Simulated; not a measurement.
# CH3FS2: rigid torsion scan in Python

Aim: a rigid torsion scan, for CH3FS2, run from a script. SMILES: FCSS.

Computed with an electronic-structure code through its Python package. Level of theory: PBE/def2-SVP.

### 1 The structure

Bond lengths: F1–C2 1.381 Å, C2–S3 1.805 Å, S3–S4 2.131 Å, C2–H5 1.091 Å, C2–H6 1.106 Å, S4–H7 1.377 Å. Angles: F1–C2–S3 108.6°, F1–C2–H5 111.3°, F1–C2–H6 108.5°, S3–C2–H5 107.8°, S3–C2–H6 111.9°, H5–C2–H6 108.8°, C2–S3–S4 101.7°, S3–S4–H7 95.9°.

No structure file is read: the coordinates are typed or built in the script.

### 2 Script

File run_torsion.py:

```python
"""Energy of CH3FS2 as one group turns about a bond."""

import logging
import sys

import dft as az
from ase import Atoms

logging.basicConfig(stream=sys.stdout, format="%(levelname)s %(message)s")
logger = logging.getLogger("calc")
logger.setLevel(logging.INFO)

atoms = Atoms(["F", "C", "S", "S", "H", "H", "H"], positions=[
    (-1.0117, -0.2735, 0.9921),
    (-0.5828, 0.7551, 0.1773),
    (0.22, 0.0441, -1.2742),
    (1.766, -1.1229, -0.3856),
    (-1.4215, 1.3616, -0.1689),
    (0.1061, 1.3983, 0.7563),
    (0.9852, -2.2307, -0.1429),
])

# start the scan from a relaxed geometry
first = az.Crystal.molecule_from_ase(atoms).calculation()
first = first.basis(gaussian="def2-SVP").functional("PBE")
first = first.relax(force_tolerance=0.02, max_steps=80)
atoms.positions = first.run().report["positions_ang"]

start = atoms.get_dihedral(0, 1, 2, 3)
energies = {}
for turn in range(0, 360, 30):
    turned = atoms.copy()
    turned.set_dihedral(0, 1, 2, 3, start + turn, indices=[2, 3, 6])
    setup = (
        az.Crystal.molecule_from_ase(turned).calculation()
        .basis(gaussian="def2-SVP")
        .functional("PBE")
    )
    energies[round((start + turn) % 360)] = setup.run().report["free_energy_ev"]
floor = min(energies.values())
logger.info("dihedral F0-C1-S2-S3 (deg)   E - E(min) (kJ/mol)")
for angle, e in sorted(energies.items()):
    logger.info(f"{angle:8d} {96.485332 * (e - floor):14.3f}  " + "#" * int(30 * (e - floor) / max(max(energies.values()) - floor, 1e-9)))
```

### 3 The calls as engine input

The package turns the script's settings into the engine's input (first run):

```yaml
crystal:
  periodic: [false, false, false]
  atoms:
    - { symbol: F, position_ang: [-1.0117, -0.2735, 0.9921] }
    - { symbol: C, position_ang: [-0.5828, 0.7551, 0.1773] }
    - { symbol: S, position_ang: [0.22, 0.0441, -1.2742] }
    - { symbol: S, position_ang: [1.766, -1.1229, -0.3856] }
    - { symbol: H, position_ang: [-1.4215, 1.3616, -0.1689] }
    - { symbol: H, position_ang: [0.1061, 1.3983, 0.7563] }
    - { symbol: H, position_ang: [0.9852, -2.2307, -0.1429] }
basis:
  gaussian:
    orbitals: def2-SVP
hamiltonian:
  xc: pbe
relax:
  f_tol: 0.02
  max_steps: 80
```

### 4 Launch

Run with:

```bash
python run_torsion.py
```

Standard output:

```text
INFO dihedral F0-C1-S2-S3 (deg)   E - E(min) (kJ/mol)
INFO       16         27.725  ##############################
INFO       46         13.673  ##############
INFO       76          7.045  #######
INFO      106         11.413  ############
INFO      136         18.413  ###################
INFO      166         23.692  #########################
INFO      196         25.211  ###########################
INFO      226         19.327  ####################
INFO      256          7.041  #######
INFO      286          0.000
INFO      316          8.786  #########
INFO      346         26.321  ############################
```

It took 38 s on 1 thread of Arm Neoverse V1, shared host; peak memory 0.22 GiB.

### 5 How the relaxation of run 0 went

The steps of the relaxation:

```
step  energy from step 1 (eV)  largest force component (eV/Å)
   1                   0.0000                          0.8437
   2                  -0.0535                          0.2857
   3                  -0.0710                          0.2061
   4                  -0.0759                          0.1075
   5                  -0.0796                          0.0662
   6                  -0.0802                          0.0362
   7                  -0.0804                          0.0088
```

Step 1 is the start.

Before: Bond lengths: F1–C2 1.381 Å, C2–S3 1.805 Å, S3–S4 2.131 Å, C2–H5 1.091 Å, C2–H6 1.106 Å, S4–H7 1.377 Å. Angles: F1–C2–S3 108.6°, F1–C2–H5 111.3°, F1–C2–H6 108.5°, S3–C2–H5 107.8°, S3–C2–H6 111.9°, H5–C2–H6 108.8°, C2–S3–S4 101.7°, S3–S4–H7 95.9°.

After: Bond lengths: F1–C2 1.373 Å, C2–S3 1.821 Å, S3–S4 2.091 Å, C2–H5 1.115 Å, C2–H6 1.111 Å, S4–H7 1.369 Å. Angles: F1–C2–S3 113.4°, F1–C2–H5 110.0°, F1–C2–H6 109.4°, S3–C2–H5 104.4°, S3–C2–H6 109.2°, H5–C2–H6 110.3°, C2–S3–S4 102.2°, S3–S4–H7 97.7°.

Run 0 is this relaxation; the runs after it count from 1.

### 6 Run by run

The 12 runs, in the order started:

| run | turn (°) | energy from run 1 (eV) | SCF cycles | CPU time (s) |
| --- | --- | --- | --- | --- |
| 1 | 0 | 0.0000 | 15 | 1.5 |
| 2 | 30 | 0.0911 | 17 | 1.6 |
| 3 | 60 | 0.2728 | 17 | 1.6 |
| 4 | 90 | 0.2873 | 18 | 1.7 |
| 5 | 120 | 0.1417 | 18 | 1.8 |
| 6 | 150 | 0.0730 | 17 | 1.6 |
| 7 | 180 | 0.1183 | 18 | 1.6 |
| 8 | 210 | 0.1908 | 17 | 1.6 |
| 9 | 240 | 0.2456 | 17 | 1.6 |
| 10 | 270 | 0.2613 | 17 | 1.6 |
| 11 | 300 | 0.2003 | 17 | 1.6 |
| 12 | 330 | 0.0730 | 17 | 1.6 |

### 7 Outcome

```
              quantity     value
         runs compared        12
       range of energy  0.287 eV
lowest point, turn (°)         0
```

The lowest point lies at a turn of 0°, the highest 0.287 eV (27.7 kJ/mol) above it at 90°. The grid can miss the true lowest and highest points, and the rest of the molecule is held rigid. Run 0: After 6 moves the largest shift is 0.264 Å, of atom 1 (F). The scan is rigid and the energies are electronic, in a modest basis. With rigid groups the curve can differ much from the relaxed path, the start wasn't checked as a minimum of this torsion, and equivalent turns needn't return to the same energy.
